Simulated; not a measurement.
**Molecular dynamics of C$_{3}$H$_{5}$NS**

The input (input.yaml):

```yaml
crystal:
  periodic: [false, false, false]
  atoms:
    - { symbol: "N", position_ang: [-1.64958, 0.179714, 0.198999] }
    - { symbol: C, position_ang: [-0.286451, 0.032385, 0.179305] }
    - { symbol: C, position_ang: [0.496363, -1.060032, 0.590991] }
    - { symbol: S, position_ang: [2.00512, -0.294199, 0.225336] }
    - { symbol: C, position_ang: [0.689699, 0.943099, -0.274385] }
    - { symbol: H, position_ang: [-2.191126, -0.66652, 0.072473] }
    - { symbol: H, position_ang: [-2.009767, 0.961253, -0.333203] }
    - { symbol: H, position_ang: [0.321609, -2.134773, 0.633729] }
    - { symbol: H, position_ang: [0.849969, 2.007687, -0.100943] }
    - { symbol: H, position_ang: [1.857365, -0.019716, -1.189502] }
magnetization:
  spin_polarized: true
basis:
  gaussian: { orbitals: def2-SVP }
hamiltonian:
  xc: pbe0
md:
  timestep: 0.5
  n_steps: 200
  ensemble: nve
  temperature: 100.0
  initial_velocities: maxwell_boltzmann
  seed: 7842
```

Run as:

```bash
$ dft run input.yaml --threads 2 --pin off --max-ram 3072MiB --backend cpu --events-out ev --progress --plain --runs-dir out
```

It starts at the highest image of a converged band. Of that band: The profile has 2 maxima (images 1, 4) with wells between them (image 2): this band takes more than one step, which may be the mechanism or a detour left from its start path. Neighbouring images differ by up to 1.9 eV, so the band resolves the path poorly. A vibrational analysis at the climbing image gives one clearly imaginary mode, 961i cm⁻¹: a first-order saddle point.

Output, in part (one step line in 4, the closing report, with atoms numbered from 0):

```
md step     0: t =     0.00 fs  T =   100.0 K  F+E_penalty+E_count = -15497.63869180 eV  E_kin = 0.103408 eV  conserved = -15497.53528380 eV  (33 SCF iters)
md step     4: t =     2.00 fs  T =    51.4 K  F+E_penalty+E_count = -15497.58722282 eV  E_kin = 0.053175 eV  conserved = -15497.53404818 eV  (30 SCF iters)
md step     8: t =     4.00 fs  T =    72.0 K  F+E_penalty+E_count = -15497.60934341 eV  E_kin = 0.074474 eV  conserved = -15497.53486966 eV  (29 SCF iters)
md step    12: t =     6.00 fs  T =    56.6 K  F+E_penalty+E_count = -15497.59308419 eV  E_kin = 0.058547 eV  conserved = -15497.53453680 eV  (30 SCF iters)
md step    16: t =     8.00 fs  T =    49.7 K  F+E_penalty+E_count = -15497.58577863 eV  E_kin = 0.051435 eV  conserved = -15497.53434368 eV  (30 SCF iters)
md step    20: t =    10.00 fs  T =    84.6 K  F+E_penalty+E_count = -15497.62240950 eV  E_kin = 0.087447 eV  conserved = -15497.53496226 eV  (31 SCF iters)
md step    24: t =    12.00 fs  T =    64.1 K  F+E_penalty+E_count = -15497.60034387 eV  E_kin = 0.066283 eV  conserved = -15497.53406065 eV  (31 SCF iters)
md step    28: t =    14.00 fs  T =   118.5 K  F+E_penalty+E_count = -15497.65755666 eV  E_kin = 0.122553 eV  conserved = -15497.53500400 eV  (32 SCF iters)
md step    32: t =    16.00 fs  T =   131.2 K  F+E_penalty+E_count = -15497.66990676 eV  E_kin = 0.135630 eV  conserved = -15497.53427702 eV  (31 SCF iters)
md step    36: t =    18.00 fs  T =   177.8 K  F+E_penalty+E_count = -15497.71850448 eV  E_kin = 0.183838 eV  conserved = -15497.53466650 eV  (31 SCF iters)
md step    40: t =    20.00 fs  T =   226.7 K  F+E_penalty+E_count = -15497.76914202 eV  E_kin = 0.234454 eV  conserved = -15497.53468799 eV  (31 SCF iters)
md step    44: t =    22.00 fs  T =   252.5 K  F+E_penalty+E_count = -15497.79578099 eV  E_kin = 0.261156 eV  conserved = -15497.53462486 eV  (31 SCF iters)
md step    48: t =    24.00 fs  T =   268.5 K  F+E_penalty+E_count = -15497.81247928 eV  E_kin = 0.277659 eV  conserved = -15497.53482068 eV  (35 SCF iters)
md step    52: t =    26.00 fs  T =   263.4 K  F+E_penalty+E_count = -15497.80709963 eV  E_kin = 0.272413 eV  conserved = -15497.53468702 eV  (31 SCF iters)
md step    56: t =    28.00 fs  T =   246.7 K  F+E_penalty+E_count = -15497.78974255 eV  E_kin = 0.255117 eV  conserved = -15497.53462591 eV  (35 SCF iters)
md step    60: t =    30.00 fs  T =   232.7 K  F+E_penalty+E_count = -15497.77518837 eV  E_kin = 0.240596 eV  conserved = -15497.53459262 eV  (30 SCF iters)
md step    64: t =    32.00 fs  T =   217.7 K  F+E_penalty+E_count = -15497.75996470 eV  E_kin = 0.225118 eV  conserved = -15497.53484713 eV  (30 SCF iters)
md step    68: t =    34.00 fs  T =   185.2 K  F+E_penalty+E_count = -15497.72565091 eV  E_kin = 0.191461 eV  conserved = -15497.53418983 eV  (30 SCF iters)
md step    72: t =    36.00 fs  T =   218.7 K  F+E_penalty+E_count = -15497.76115975 eV  E_kin = 0.226117 eV  conserved = -15497.53504267 eV  (35 SCF iters)
md step    76: t =    38.00 fs  T =   204.7 K  F+E_penalty+E_count = -15497.74598797 eV  E_kin = 0.211663 eV  conserved = -15497.53432499 eV  (31 SCF iters)
md step    80: t =    40.00 fs  T =   238.0 K  F+E_penalty+E_count = -15497.78080787 eV  E_kin = 0.246082 eV  conserved = -15497.53472537 eV  (30 SCF iters)
md step    84: t =    42.00 fs  T =   250.2 K  F+E_penalty+E_count = -15497.79372016 eV  E_kin = 0.258710 eV  conserved = -15497.53501024 eV  (34 SCF iters)
md step    88: t =    44.00 fs  T =   214.6 K  F+E_penalty+E_count = -15497.75621253 eV  E_kin = 0.221908 eV  conserved = -15497.53430412 eV  (29 SCF iters)
md step    92: t =    46.00 fs  T =   220.2 K  F+E_penalty+E_count = -15497.76280592 eV  E_kin = 0.227708 eV  conserved = -15497.53509770 eV  (35 SCF iters)
md step    96: t =    48.00 fs  T =   168.1 K  F+E_penalty+E_count = -15497.70789982 eV  E_kin = 0.173804 eV  conserved = -15497.53409587 eV  (28 SCF iters)
md step   100: t =    50.00 fs  T =   207.1 K  F+E_penalty+E_count = -15497.74894281 eV  E_kin = 0.214191 eV  conserved = -15497.53475205 eV  (36 SCF iters)
md step   104: t =    52.00 fs  T =   241.1 K  F+E_penalty+E_count = -15497.78400352 eV  E_kin = 0.249316 eV  conserved = -15497.53468774 eV  (35 SCF iters)
md step   108: t =    54.00 fs  T =   273.2 K  F+E_penalty+E_count = -15497.81701021 eV  E_kin = 0.282542 eV  conserved = -15497.53446813 eV  (33 SCF iters)
md step   112: t =    56.00 fs  T =   329.0 K  F+E_penalty+E_count = -15497.87530223 eV  E_kin = 0.340211 eV  conserved = -15497.53509081 eV  (35 SCF iters)
md step   116: t =    58.00 fs  T =   311.4 K  F+E_penalty+E_count = -15497.85653997 eV  E_kin = 0.322043 eV  conserved = -15497.53449650 eV  (29 SCF iters)
md step   120: t =    60.00 fs  T =   297.1 K  F+E_penalty+E_count = -15497.84209834 eV  E_kin = 0.307209 eV  conserved = -15497.53488977 eV  (35 SCF iters)
md step   124: t =    62.00 fs  T =   239.1 K  F+E_penalty+E_count = -15497.78203862 eV  E_kin = 0.247299 eV  conserved = -15497.53473974 eV  (29 SCF iters)
md step   128: t =    64.00 fs  T =   163.7 K  F+E_penalty+E_count = -15497.70372251 eV  E_kin = 0.169288 eV  conserved = -15497.53443454 eV  (29 SCF iters)
md step   132: t =    66.00 fs  T =   125.6 K  F+E_penalty+E_count = -15497.66448597 eV  E_kin = 0.129886 eV  conserved = -15497.53459954 eV  (30 SCF iters)
md step   136: t =    68.00 fs  T =   107.7 K  F+E_penalty+E_count = -15497.64582568 eV  E_kin = 0.111360 eV  conserved = -15497.53446581 eV  (30 SCF iters)
md step   140: t =    70.00 fs  T =   125.5 K  F+E_penalty+E_count = -15497.66417671 eV  E_kin = 0.129770 eV  conserved = -15497.53440648 eV  (30 SCF iters)
md step   144: t =    72.00 fs  T =   185.9 K  F+E_penalty+E_count = -15497.72697911 eV  E_kin = 0.192194 eV  conserved = -15497.53478526 eV  (31 SCF iters)
md step   148: t =    74.00 fs  T =   227.5 K  F+E_penalty+E_count = -15497.76979385 eV  E_kin = 0.235251 eV  conserved = -15497.53454308 eV  (37 SCF iters)
md step   152: t =    76.00 fs  T =   279.4 K  F+E_penalty+E_count = -15497.82359024 eV  E_kin = 0.288886 eV  conserved = -15497.53470385 eV  (35 SCF iters)
md step   156: t =    78.00 fs  T =   314.3 K  F+E_penalty+E_count = -15497.85990667 eV  E_kin = 0.324963 eV  conserved = -15497.53494330 eV  (35 SCF iters)
md step   160: t =    80.00 fs  T =   294.1 K  F+E_penalty+E_count = -15497.83854463 eV  E_kin = 0.304158 eV  conserved = -15497.53438665 eV  (34 SCF iters)
md step   164: t =    82.00 fs  T =   301.3 K  F+E_penalty+E_count = -15497.84663991 eV  E_kin = 0.311615 eV  conserved = -15497.53502449 eV  (34 SCF iters)
md step   168: t =    84.00 fs  T =   243.8 K  F+E_penalty+E_count = -15497.78667664 eV  E_kin = 0.252137 eV  conserved = -15497.53453950 eV  (34 SCF iters)
md step   172: t =    86.00 fs  T =   202.3 K  F+E_penalty+E_count = -15497.74362104 eV  E_kin = 0.209235 eV  conserved = -15497.53438575 eV  (34 SCF iters)
md step   176: t =    88.00 fs  T =   207.0 K  F+E_penalty+E_count = -15497.74894260 eV  E_kin = 0.214043 eV  conserved = -15497.53489948 eV  (34 SCF iters)
md step   180: t =    90.00 fs  T =   180.8 K  F+E_penalty+E_count = -15497.72117439 eV  E_kin = 0.187011 eV  conserved = -15497.53416366 eV  (28 SCF iters)
md step   184: t =    92.00 fs  T =   225.5 K  F+E_penalty+E_count = -15497.76802007 eV  E_kin = 0.233144 eV  conserved = -15497.53487600 eV  (34 SCF iters)
md step   188: t =    94.00 fs  T =   242.9 K  F+E_penalty+E_count = -15497.78574690 eV  E_kin = 0.251187 eV  conserved = -15497.53456034 eV  (34 SCF iters)
md step   192: t =    96.00 fs  T =   271.4 K  F+E_penalty+E_count = -15497.81525434 eV  E_kin = 0.280682 eV  conserved = -15497.53457241 eV  (33 SCF iters)
md step   196: t =    98.00 fs  T =   299.3 K  F+E_penalty+E_count = -15497.84452470 eV  E_kin = 0.309495 eV  conserved = -15497.53502972 eV  (34 SCF iters)
md step   200: t =   100.00 fs  T =   265.2 K  F+E_penalty+E_count = -15497.80876748 eV  E_kin = 0.274280 eV  conserved = -15497.53448701 eV  (32 SCF iters)
Total energy: -15497.80879058 eV, -569.5339682619 hartree
Atom 0 at    -1.599381     0.197759     0.309323 Å, force     0.495117    -0.511681     0.482087 eV/Å
Atom 1 at    -0.261475    -0.002662     0.144269 Å, force    -0.067928     0.166127    -0.575634 eV/Å
Atom 2 at     0.452906    -1.161150     0.420898 Å, force     0.377952    -0.233427    -0.134992 eV/Å
Atom 3 at     1.943870    -0.222988     0.256311 Å, force     0.428034    -0.285095     1.208099 eV/Å
Atom 4 at     0.740693     0.907616    -0.378878 Å, force    -0.499387     1.134562     0.388285 eV/Å
Atom 5 at    -2.196389    -0.589855     0.106592 Å, force    -0.039870    -0.210046     0.148960 eV/Å
Atom 6 at    -1.954217     1.043726    -0.057521 Å, force    -0.410248     1.040513    -0.519182 eV/Å
Atom 7 at     0.254995    -2.071138     0.987942 Å, force     0.218961     0.100809    -0.138282 eV/Å
Atom 8 at     0.858054     1.974830    -0.015171 Å, force    -0.174417    -1.069852    -0.443802 eV/Å
Atom 9 at     2.728731    -0.679995    -0.768148 Å, force    -0.328212    -0.131911    -0.415540 eV/Å
Dipole moment:    -0.095730    -0.112108     0.057145 e Å
```

All steps were run. The conserved energy stayed within 0.14 meV per atom of its start (net change 0.08 meV per atom), so the integration is sound. The kinetic energy rose, since the run started high on the potential surface and went downhill. A run of 0.1 ps of so small a system gives no equilibrium averages. The orbitals stay closed-shell, which can raise the energy where a bond breaks towards radicals; this wasn't checked here.

Between its relaxed ends the band would form S4–H10 and break C5–H10. These pairs go: S4–H10 1.45 → 1.37 Å, C5–H10 1.77 → 2.57 Å. In the last frame they stand as after the step (other bonds may differ from the relaxed reactants and products). It ends as one piece, C3H5NS. Pairs count as bonded within 1.25 times the sum of covalent radii (0.12 Å more for H–H).

Last frame:

```xyz
10
Properties=species:S:1:pos:R:3
N -1.599 0.198 0.309
C -0.262 -0.003 0.144
C 0.453 -1.161 0.421
S 1.944 -0.223 0.256
C 0.741 0.908 -0.379
H -2.196 -0.590 0.107
H -1.954 1.044 -0.058
H 0.255 -2.071 0.988
H 0.858 1.975 -0.015
H 2.729 -0.680 -0.768
```

Time of the run: 6.2 min on 2 threads of Intel(R) Xeon(R) 6975P-C (Granite Rapids) (shared host), peak memory 0.31 GiB.
